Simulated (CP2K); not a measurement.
# F2 (fluorine): HF/cc-pVTZ

Aim: the vertical singlet–triplet gap of F2 (fluorine) at HF/cc-pVTZ, from 2 runs. 

The results are computed with CP2K 2026.2.

4 further runs of the same task are left out: 2 that didn't finish, 2 set aside as unsound or not needed.

## (1) Starting point

The species is F2 (2 atoms), meant as a singlet with charge 0. As SMILES, `FF`. Geometry: relaxed at PBE0-D4/def2-TZVP.

Bond lengths: F1–F2 1.376 Å.

## (2) A single-point energy at HF/cc-pVTZ

Input file molecule.xyz:

```xyz
2

F     -0.583900     0.212400    -0.295000
F      0.583900    -0.212400     0.295000
```

Input file gas.inp:

```
&GLOBAL
 PROJECT gas
 RUN_TYPE ENERGY
 PRINT_LEVEL MEDIUM
&END GLOBAL

&FORCE_EVAL
 METHOD Quickstep
 &DFT
  BASIS_SET_FILE_NAME ./cc_pvtz.basis
  POTENTIAL_FILE_NAME POTENTIAL
  CHARGE 0
  MULTIPLICITY 1
  &QS
   METHOD GAPW
   EPS_DEFAULT 1.0E-10
  &END QS
  &MGRID
   CUTOFF 280
   REL_CUTOFF 50
   NGRIDS 4
  &END MGRID
  &POISSON
   PERIODIC NONE
   POISSON_SOLVER MULTIPOLE
  &END POISSON
  &SCF
   SCF_GUESS ATOMIC
   EPS_SCF 1.0E-07
   MAX_SCF 80
   ADDED_MOS 3
   &DIAGONALIZATION
    ALGORITHM STANDARD
   &END DIAGONALIZATION
   &MIXING
    METHOD DIRECT_P_MIXING
    ALPHA 0.4
   &END MIXING
  &END SCF
  &XC
   &XC_FUNCTIONAL NONE
   &END XC_FUNCTIONAL
   &HF
    FRACTION 1
    &SCREENING
     EPS_SCHWARZ 1.0E-10
     SCREEN_ON_INITIAL_P F
    &END SCREENING
    &INTERACTION_POTENTIAL
     POTENTIAL_TYPE COULOMB
    &END INTERACTION_POTENTIAL
    &MEMORY
     MAX_MEMORY 1050
    &END MEMORY
   &END HF
  &END XC
  &PRINT
   &MOMENTS
    PERIODIC F
    REFERENCE COM
    MAX_MOMENT 1
   &END MOMENTS
   &MO ON
    ENERGIES T
    OCCUPATION_NUMBERS T
    NDIGITS 6
    &EACH
     QS_SCF 0
    &END EACH
    ADD_LAST NUMERIC
   &END MO
   &LOWDIN ON
   &END LOWDIN
   &HIRSHFELD OFF
   &END HIRSHFELD
  &END PRINT
 &END DFT
 &SUBSYS
  &CELL
   ABC [angstrom] 8.2 7.4 7.6
   PERIODIC NONE
  &END CELL
  &TOPOLOGY
   COORD_FILE_NAME molecule.xyz
   COORD_FILE_FORMAT XYZ
   &CENTER_COORDINATES
   &END CENTER_COORDINATES
  &END TOPOLOGY
  &KIND F
   BASIS_SET cc-pVTZ
   POTENTIAL ALL
   LEBEDEV_GRID 194
   RADIAL_GRID 100
  &END KIND
 &END SUBSYS
&END FORCE_EVAL
```

Started as:

```sh
$ OMP_NUM_THREADS=1 cp2k.psmp gas.inp > gas.out
```

Output:

```text
CP2K| version string:                                       CP2K version 2026.2
[...]
 GLOBAL| Method name                                                        CP2K
[...]
 GLOBAL| Run type                                                         ENERGY
[...]
 DFT| Spin restricted Kohn-Sham (RKS) calculation                            RKS
 DFT| Multiplicity                                                             1
[...]
 DFT| Charge                                                                   0
[...]
 QS| Method:                                                                GAPW
[...]
 QS| Density cutoff [a.u.]:                                                140.0
[...]
 QS| Relative density cutoff [a.u.]:                                        25.0
[...]
                             - Atoms:                                          2
[...]
                             - Spherical basis functions:                     60
[...]
 Number of electrons:                                                         18
[...]
     1 P_Mix/Diag. 0.40E+00    2.7     0.67084719      -198.6359394747 -1.99E+02
[...]
    14 DIIS/Diag.  0.26E-07    0.2     0.00000001      -198.7561015288 -5.68E-14
  *** SCF run converged in    14 steps ***
[...]
  Overlap energy of the core charge distribution:               0.00000000000000
  Self energy of the core charge distribution:               -209.12677936959636
  Core Hamiltonian energy:                                     -9.88785691247340
  Hartree energy:                                              28.76827224890508
  Exchange-correlation energy:                                  0.00000000000000
  Hartree-Fock Exchange energy:                               -19.98308728240971
[...]
                     Mulliken Population Analysis
 #  Atom  Element  Kind  Atomic population                           Net charge
       1     F        1          9.000000                              0.000000
       2     F        1          9.000000                             -0.000000
 # Total charge                             18.000000                  0.000000
[...]
  Dipole moment [Debye]
    X= -0.4557941E-11 Y=  0.1239381E-11 Z= -0.1930183E-11  Total=      0.0000000
 ENERGY| Total FORCE_EVAL ( QS ) energy [hartree]           -198.756101528826662
[...]
```

Wall time 5.4 s (1 thread of Arm Neoverse V1, shared host); peak memory 0.34 GiB.

## (3) The triplet

molecule.xyz is that of step 2.

Input file calc.inp:

```
&GLOBAL
 PROJECT_NAME calc
 RUN_TYPE ENERGY
 PRINT_LEVEL MEDIUM
&END GLOBAL
&FORCE_EVAL
 METHOD QS
 &DFT
  BASIS_SET_FILE_NAME ./cc_pvtz.basis
  POTENTIAL_FILE_NAME POTENTIAL
  CHARGE 0
  MULTIPLICITY 3
  SPIN_POLARIZED T
  &QS
   METHOD GAPW
   EPS_DEFAULT 1.0E-10
  &END QS
  &MGRID
   CUTOFF 280
   REL_CUTOFF 50
   NGRIDS 4
  &END MGRID
  &POISSON
   PERIODIC NONE
   POISSON_SOLVER MULTIPOLE
  &END POISSON
  &SCF
   SCF_GUESS ATOMIC
   EPS_SCF 1.0E-06
   MAX_SCF 30
   &OT ON
    MINIMIZER DIIS
    PRECONDITIONER FULL_SINGLE_INVERSE
   &END OT
   &OUTER_SCF
    EPS_SCF 1.0E-06
    MAX_SCF 8
   &END OUTER_SCF
  &END SCF
  &XC
   &XC_FUNCTIONAL NONE
   &END XC_FUNCTIONAL
   &HF
    FRACTION 1
    &SCREENING
     EPS_SCHWARZ 1.0E-10
     SCREEN_ON_INITIAL_P F
    &END SCREENING
    &INTERACTION_POTENTIAL
     POTENTIAL_TYPE COULOMB
    &END INTERACTION_POTENTIAL
    &MEMORY
     MAX_MEMORY 1050
    &END MEMORY
   &END HF
  &END XC
  &PRINT
   &MOMENTS
    PERIODIC F
    REFERENCE COM
    MAX_MOMENT 1
   &END MOMENTS
   &MO_CUBES
    NLUMO 5
    NHOMO -1
    WRITE_CUBE F
   &END MO_CUBES
   &LOWDIN ON
   &END LOWDIN
   &HIRSHFELD OFF
   &END HIRSHFELD
  &END PRINT
 &END DFT
 &SUBSYS
  &CELL
   ABC [angstrom] 8.2 7.4 7.6
   PERIODIC NONE
  &END CELL
  &TOPOLOGY
   COORD_FILE_NAME molecule.xyz
   COORD_FILE_FORMAT XYZ
   &CENTER_COORDINATES
   &END CENTER_COORDINATES
  &END TOPOLOGY
  &KIND F
   BASIS_SET cc-pVTZ
   POTENTIAL ALL
   LEBEDEV_GRID 194
   RADIAL_GRID 100
  &END KIND
 &END SUBSYS
&END FORCE_EVAL
```

Started as:

```sh
$ OMP_NUM_THREADS=1 cp2k.psmp calc.inp > calc.out
```

Output:

```text
CP2K| version string:                                       CP2K version 2026.2
[...]
 GLOBAL| Method name                                                        CP2K
[...]
 GLOBAL| Run type                                                         ENERGY
[...]
 DFT| Spin unrestricted (spin-polarized) Kohn-Sham calculation               UKS
 DFT| Multiplicity                                                             3
[...]
 DFT| Charge                                                                   0
[...]
 QS| Method:                                                                GAPW
[...]
 QS| Density cutoff [a.u.]:                                                140.0
[...]
 QS| Relative density cutoff [a.u.]:                                        25.0
[...]
                             - Atoms:                                          2
[...]
                             - Spherical basis functions:                     60
[...]
 Number of electrons:                                                         10
[...]
     1 OT DIIS     0.80E-01    2.8     0.33778354      -193.1549794623 -1.93E+02
[...]
    15 OT DIIS     0.80E-01    0.3     0.00000082      -198.6464349879 -1.31E-10
  *** SCF run converged in    15 steps ***
[...]
  Overlap energy of the core charge distribution:               0.00000000000000
  Self energy of the core charge distribution:               -209.12677936959636
  Core Hamiltonian energy:                                     -9.20328969843894
  Hartree energy:                                              28.41714033767375
  Exchange-correlation energy:                                  0.00000000000000
  Hartree-Fock Exchange energy:                               -20.15690977416170
[...]
                     Mulliken Population Analysis
 #  Atom  Element  Kind  Atomic population (alpha,beta) Net charge  Spin moment
       1     F        1         5.001945     3.828193     0.169862     1.173753
       2     F        1         4.998055     4.171807    -0.169862     0.826247
 # Total charge and spin       10.000000     8.000000     0.000000     2.000000
[...]
  Dipole moment [Debye]
    X= -0.9105425E+00 Y=  0.3316975E+00 Z= -0.4607289E+00  Total=      1.0730247
[...]
 HOMO - LUMO gap [eV] :   16.706789
 ENERGY| Total FORCE_EVAL ( QS ) energy [hartree]           -198.646434987943962
[...]
```

Wall time 47 s (1 thread of Arm Neoverse V1, shared host); peak memory 0.35 GiB.

## (4) What came out

At HF/cc-pVTZ:

| quantity | value |
| --- | --- |
| singlet: total energy | -198.75610 Eh |
| singlet: dipole moment | 0.00 D |
| singlet: HOMO energy | -17.88 eV |
| singlet: LUMO energy | 3.37 eV |
| singlet: HOMO–LUMO gap | 21.25 eV |
| triplet: total energy | -198.64643 Eh |
| triplet: dipole moment | 1.07 D |
| triplet: HOMO energy (highest over α and β) | -14.74 eV |
| triplet: LUMO energy (lowest over α and β) | 0.67 eV |
| triplet: ⟨S²⟩ | 2.019 |
| vertical energy of the triplet above the singlet | 2.984 eV |

In words: At this shape the triplet lies 2.98 eV (288 kJ/mol) above the singlet. The shape has a centre of inversion, so the dipole (triplet) should vanish: the solution has broken the symmetry.
